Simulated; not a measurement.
# UPBE/STO-3G run of S2 (sulfur dimer)

What is the vertical ionisation energy of S2 (sulfur dimer) at UPBE/STO-3G? 

The calculation is run with an electronic-structure code.

41 further runs of the same task are left out: 19 that didn't finish, 22 set aside as unsound or not needed.

### Step 1. The structure to begin with

The species is S2 (2 atoms), meant as a triplet with charge 0. SMILES: `S=S`. Geometry: the measured bond length.

Bond lengths: S1–S2 1.889 Å.

### Step 2. A single-point energy at UPBE/STO-3G

Contents of run.yaml:

```yaml
crystal:
  periodic: [false, false, false]
  atoms:
    - {symbol: S, position_ang: [0.000000, 0.000000, 0.000000]}
    - {symbol: S, position_ang: [0.000000, 0.000000, 1.889200]}
basis:
  gaussian: {orbitals: STO-3G}
magnetization: {spin_polarized: true, initial_magnetization: 2}
hamiltonian: {xc: {name: PBE}}
accuracy: high
```

Started as:

```
$ dft run run.yaml --threads 1 --pin off --max-ram 2610MiB --events-out events.jsonl --progress --plain --runs-dir runs
```

The log of the run:

```text
Warning: RAYON_NUM_THREADS=1 ignored (pool sized by the plan → 1); use --threads N
Functional definition: PBE
  name "PBE"
  parameter kappa = 0.804
  parameter beta = 0.06672455060314922
  exchange = pbe_x(kappa = kappa, mu = beta*pi^2/3)
  correlation = pbe_c(beta = beta)
299 factors; integrals over basis functions are off by at most 8.3e-9 eV
mean field evaluation 1: about -21419.7646 eV, gradient 2.9e0 eV
mean field evaluation 2: about -21419.8466 eV, gradient 7.8e-1 eV
mean field evaluation 4: about -21419.8449 eV, gradient 4.9e-2 eV
mean field evaluation 8: about -21419.8449 eV, gradient 3.9e-4 eV
mean field -21419.84494088 eV, -787.1647826851 hartree, gradient 9.8e-10 eV, S^2 2.000241; 0 other end points of the search recorded, 0 dependent functions left out
reference -21419.84494208 eV, -787.1647827291 hartree; 17, 15 occupied and 1, 3 virtual orbitals, 299 factors
Total energy: -21419.84494208 eV, -787.1647827291 hartree
```

Run time: 0.85 s. Hardware: 1 thread of Arm Neoverse V2, shared host; peak memory 0.1 GiB.

### Step 3. The doublet cation, same level

Contents of molecule.yaml:

```yaml
crystal:
  periodic: [false, false, false]
  atoms:
    - symbol: S
      position_ang: [0.000000, 0.000000, 0.000000]
    - symbol: S
      position_ang: [0.000000, 0.000000, 1.889200]
basis:
  gaussian:
    orbitals: STO-3G
total_charge: 1
magnetization:
  spin_polarized: true
  initial_magnetization: 1
hamiltonian:
  xc: pbe
accuracy: high
```

Started as:

```
$ dft run molecule.yaml --threads 1 --pin off --max-ram 2610MiB --events-out events.jsonl --progress --plain --runs-dir runs
```

The log of the run:

```text
Warning: RAYON_NUM_THREADS=1 ignored (pool sized by the plan → 1); use --threads N
[... 6 set-up lines as earlier in the session ...]
299 factors; integrals over basis functions are off by at most 8.3e-9 eV
mean field evaluation 1: about -21413.4510 eV, gradient 2.2e0 eV
mean field evaluation 2: about -21413.4939 eV, gradient 6.6e-1 eV
mean field evaluation 4: about -21413.4980 eV, gradient 1.8e-1 eV
mean field evaluation 8: about -21413.4838 eV, gradient 2.9e-1 eV
mean field evaluation 16: about -21413.4510 eV, gradient 2.2e0 eV
mean field evaluation 32: about -21413.4838 eV, gradient 2.7e-1 eV
mean field -21413.48186250 eV, -786.9309438675 hartree, gradient 1.1e-8 eV, S^2 0.750060; 2 other end points of the search recorded, 0 dependent functions left out
reference -21413.48186361 eV, -786.9309439085 hartree; 16, 15 occupied and 2, 3 virtual orbitals, 299 factors
Total energy: -21413.48186361 eV, -786.9309439085 hartree
```

Run time: 1.6 s. Hardware: 1 thread of Arm Neoverse V2, shared host; peak memory 0.1 GiB.

### Step 4. Outcome

At UPBE/STO-3G:

| quantity | value |
| --- | --- |
| triplet S2: total energy | -787.16478 Eh |
| triplet S2: ⟨S²⟩ | 2.000 |
| doublet cation: total energy | -786.93094 Eh |
| doublet cation: ⟨S²⟩ | 0.750 |
| vertical ionisation energy (to the doublet cation) | 6.363 eV |

In words: The vertical ionisation energy comes to 6.36 eV (614 kJ/mol). In a minimal basis such a difference can be off by several eV, whatever the method.
